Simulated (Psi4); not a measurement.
**[H2PO2]− (SMILES O=[PH2][O-]) at MP4/cc-pV(D+d)Z**

Aim: the energy change on altering one bond length of [H2PO2]− at MP4/cc-pV(D+d)Z, from 2 runs. 

The calculation is run with Psi4 1.11.

6 further runs of the same task are left out: 1 that didn't finish, 5 set aside as unsound or not needed.

## (1) The molecule

The species is [H2PO2]− (5 atoms), meant as a singlet with charge -1. SMILES: `O=[PH2][O-]`. The shape is that of a GFN2-xTB optimisation.

Bond lengths: O1–P2 1.478 Å, P2–O3 1.478 Å, P2–H4 1.412 Å, P2–H5 1.412 Å. Angles: O1–P2–O3 118.5°, O1–P2–H4 110.1°, O1–P2–H5 110.1°, O3–P2–H4 110.1°, O3–P2–H5 110.1°, H4–P2–H5 95.5°.

## (2) The energy at MP4/cc-pV(D+d)Z

h2o2p.json

```json
{
 "schema_name": "qcschema_input",
 "schema_version": 1,
 "molecule": {
  "schema_name": "qcschema_molecule",
  "schema_version": 2,
  "symbols": ["O", "P", "O", "H", "H"],
  "geometry": [-1.07667146, 0.7900189, 2.54149267, 0.04533453, -0.05557685, 0.12681952, 2.05437796, -1.99581535, 0.19917713, -1.87738621, -0.78950868, -1.57079705, 0.85434518, 2.05090087, -1.29671117],
  "molecular_charge": -1,
  "molecular_multiplicity": 1
 },
 "driver": "energy",
 "model": {
  "method": "mp4",
  "basis": "cc-pV(D+d)Z"
 },
 "keywords": {
  "scf_type": "pk",
  "freeze_core": true
 }
}
```

Run with:

```console
psi4 --qcschema h2o2p.json -n 1 --memory 1600MB
```

stdout (excerpt; [...] marks lines left out):

```text
[...]
  Running in c1 symmetry.
[...]
  Nuclear repulsion =  117.879278014091781
[...]
  Multiplicity = 1
[...]
  Nalpha       = 17
  Nbeta        = 17
[...]
    Number of basis functions: 61
[...]
   @RHF iter   1:  -491.47921028510575   -3.80246e-01   1.13903e-02 ADIIS/DIIS
[...]
   @RHF iter  12:  -491.68696171074328   -6.82121e-13   1.81954e-09 DIIS
[...]
    Orbital Energies [Eh]
    ---------------------
    Doubly Occupied:
       1A    -79.795397     2A    -20.257190     3A    -20.257169
       4A     -7.321467     5A     -5.219182     6A     -5.218815
       7A     -5.218356     8A     -1.090790     9A     -1.023839
      10A     -0.557837    11A     -0.385674    12A     -0.363711
      13A     -0.323522    14A     -0.227769    15A     -0.218554
      16A     -0.195357    17A     -0.185996
[...]
  @RHF Final Energy:  -491.68696171074328
   => Energetics <=
    Nuclear Repulsion Energy =            117.8792780140917813
    One-Electron Energy =                -923.4112299594150954
    Two-Electron Energy =                 313.8449902345799956
    Total Energy =                       -491.6869617107432759
[...]
 Multipole Moments:
 ------------------------------------------------------------------------------------
     Multipole            Electronic (a.u.)      Nuclear  (a.u.)        Total (a.u.)
 ------------------------------------------------------------------------------------
 L = 1.  Multiply by 2.5417464519 to convert [e a0] to [Debye]
 Dipole X            :          0.3789630           -0.6528664           -0.2739034
 Dipole Y            :         -0.4663705            0.8047767            0.3384062
 Dipole Z            :          1.0618291           -1.8297822           -0.7679531
 Magnitude           :                                                    0.8827761
[...]
      * MP2 total energy:                   -492.184875238684
[...]
      * MP3 total energy:                   -492.189320194312
[...]
```

The result, in JSON:

```text
{
 "driver": "energy",
 "model": {
  "method": "mp4",
  "basis": "cc-pV(D+d)Z"
 },
 "success": true,
 "return_result": -492.2162546455028,
 "properties": {
  "calcinfo_nbasis": 61,
  "calcinfo_nmo": 61,
  "calcinfo_nalpha": 17,
  "calcinfo_nbeta": 17,
  "calcinfo_natom": 5,
  "nuclear_repulsion_energy": 117.87927801409178,
  "return_energy": -492.2162546455028,
  "scf_one_electron_energy": -923.4112299594151,
  "scf_two_electron_energy": 313.84499023458,
  "scf_dipole_moment": [-0.2739033700977609, 0.3384061825325786, -0.7679530637351901],
  "scf_total_energy": -491.6869617107433,
  "scf_iterations": 12,
  "mp2_same_spin_correlation_energy": -0.13053614077744186,
  "mp2_opposite_spin_correlation_energy": -0.36737738716297463,
  "mp2_singles_energy": 0.0,
  "mp2_doubles_energy": -0.4979135279404165,
  "mp2_correlation_energy": -0.4979135279404165,
  "mp2_total_energy": -492.1848752386837
 }
}
```

It took 11 s on 1 thread of AMD EPYC 7R43 (Zen 3), shared host; peak memory 0.3 GiB.

## (3) The distorted shape at the same level

h2o2p.xyz

```xyz
5
H2O2P
O      0.142472     0.689926     1.973738
P      0.736212     0.242456     0.695948
O      1.799352    -0.784274     0.734238
H     -0.993470    -0.417790    -0.831230
H      1.164322     1.357156    -0.057352
```

job.py

```python
import psi4

psi4.set_memory(1600000000)
psi4.set_num_threads(1)
psi4.set_output_file('run.log', False)

with open('h2o2p.xyz') as f:
    atoms = ''.join(f.readlines()[2:])
geom = psi4.geometry('-1 1\n' + atoms + '')

psi4.set_options({
    'basis': 'cc-pV(D+d)Z',
    'reference': 'rhf',
    'scf_type': 'pk',
    'freeze_core': True,
})

E = psi4.energy("mp4")
print(f'total energy {E:.8f} hartree = {E * 27.211386:.5f} eV')
```

Run with:

```console
python job.py
```

run.log (excerpt; [...] marks lines left out):

```text
[...]
  Running in c1 symmetry.
[...]
  Nuclear repulsion =  114.547330133388400
[...]
  Multiplicity = 1
[...]
  Nalpha       = 17
  Nbeta        = 17
[...]
    Number of basis functions: 61
[...]
   @RHF iter   1:  -491.37563739673459   -5.99239e-01   1.12322e-02 ADIIS/DIIS
[...]
   @RHF iter  13:  -491.59585650021779   -3.12639e-12   3.16739e-09 DIIS
[...]
    Orbital Energies [Eh]
    ---------------------
    Doubly Occupied:
       1A    -79.874285     2A    -20.323826     3A    -20.323803
       4A     -7.396590     5A     -5.294085     6A     -5.293451
       7A     -5.292482     8A     -1.146459     9A     -1.080650
      10A     -0.568821    11A     -0.420531    12A     -0.376267
      13A     -0.360037    14A     -0.273831    15A     -0.264167
      16A     -0.249830    17A     -0.137115
[...]
  @RHF Final Energy:  -491.59585650021779
   => Energetics <=
    Nuclear Repulsion Energy =            114.5473301333883995
    One-Electron Energy =                -914.9339146480818954
    Two-Electron Energy =                 308.7907280144756896
    Total Energy =                       -491.5958565002177920
[...]
 Multipole Moments:
 ------------------------------------------------------------------------------------
     Multipole            Electronic (a.u.)      Nuclear  (a.u.)        Total (a.u.)
 ------------------------------------------------------------------------------------
 L = 1.  Multiply by 2.5417464519 to convert [e a0] to [Debye]
 Dipole X            :          2.4055655           -1.3098987            1.0956668
 Dipole Y            :          0.3767439            0.5539774            0.9307214
 Dipole Z            :          2.7683805           -2.4098918            0.3584886
 Magnitude           :                                                    1.4816350
[...]
      * MP2 total energy:                   -492.108982424063
[...]
      * MP3 total energy:                   -492.109705538600
[...]
```

The script printed:

```text
total energy -492.14469971 hartree = -13391.93939 eV
```

It took 11 s on 1 thread of AMD EPYC 7R43 (Zen 3), shared host; peak memory 0.31 GiB.

## (4) Summary of results

Level: MP4/cc-pV(D+d)Z, 7 core orbitals frozen.

| quantity | value |
| --- | --- |
| first shape: total energy | -492.21625 Eh |
| first shape: HOMO energy (Hartree–Fock orbitals) | -5.06 eV |
| first shape: LUMO energy (Hartree–Fock orbitals) | 10.66 eV |
| first shape: HOMO–LUMO gap (to an unbound level, set by the basis) | 15.73 eV |
| first shape: correlation energy (7 core orbitals frozen) | -529.3 mEh |
| distorted shape: total energy | -492.14470 Eh |
| distorted shape: HOMO energy (Hartree–Fock orbitals) | -3.73 eV |
| distorted shape: LUMO energy (Hartree–Fock orbitals) | 7.23 eV |
| distorted shape: HOMO–LUMO gap (to an unbound level, set by the basis) | 10.96 eV |
| distorted shape: correlation energy (7 core orbitals frozen) | -548.8 mEh |
| energy change with the P2–H4 bond stretched from 1.412 to 2.400 Å | 1.947 eV |

In words: With the P2–H4 bond stretched from 1.412 to 2.400 Å the energy rises by 1.95 eV (188 kJ/mol). The first shape isn't relaxed at this level, so the change isn't measured from a minimum.
